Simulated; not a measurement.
`OCOC(F)F`. Charge 0, multiplicity 1.

```xyz
10

O    -0.189    1.704   -0.254
C     0.771    0.716   -0.101
O     0.309   -0.374    0.676
C    -0.625   -1.147    0.061
F    -0.038   -1.962   -0.853
F    -1.176   -1.925    0.998
H    -0.350    2.113    0.602
H     1.660    1.065    0.428
H     1.040    0.383   -1.106
H    -1.402   -0.572   -0.451
```

Q: What are the harmonic wavenumbers in cm⁻¹ at PBE0-D4/def2-TZVP (finite differences of forces, unscaled)? (Estimate.)

A: The calculation gave: 56, 126, 253, 386, 453, 542, 577, 702, 1046, 1051, 1089, 1106, 1182, 1189, 1301, 1388, 1396, 1410, 1452, 1523, 3073, 3100, 3131, 3848.

Q: Is this a minimum?

A: Yes, all 24 modes are real.

Q: Give the ideal-gas thermochemistry at 298.15 K and 1 bar (rigid rotor, harmonic oscillator; point group C1, symmetry number 1).

A: Zero-point energy 187.7 kJ/mol; H(298) − E = 206.1 kJ/mol; entropy 332.0 J/(mol·K), of which translation 166.0, rotation 111.8, vibration 54.1; G(298) − E = 107.2 kJ/mol. Modes under 100 cm⁻¹ are hindered rotations or soft bends, so the harmonic entropy is rough.

Wall-clock times of runs on this molecule (10 atoms): PBE0-D4/def2-TZVP relaxation, 20 s; PBE0-D4/def2-TZVP vibrational analysis, 2 min. They ran on 4 threads of Arm Neoverse V1. The hosts were shared, so the times are rough. The program was a development build.
